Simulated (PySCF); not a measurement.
Caution: the restricted solution is unstable towards spin-unrestricted or complex orbitals, so a lower solution exists. The ground state of NH is a triplet; this is an excited, closed-shell singlet with both π electrons in one of the two otherwise degenerate π orbitals, so the HOMO and LUMO below are that split pair.

**HN, SMILES `[NH]` (charge 0, multiplicity 1)**

All values below come from B3LYP-D3(BJ)/def2-TZVP (PySCF 2.14.0).

HOMO: -7.48 eV
dipole moment: 1.63 D
LUMO: -5.54 eV
HOMO–LUMO gap: 1.94 eV
total energy: -55.1643 Ha
cost: around 1.7 core-seconds (rough)

Bonds (Å): N1–H2 1.040.
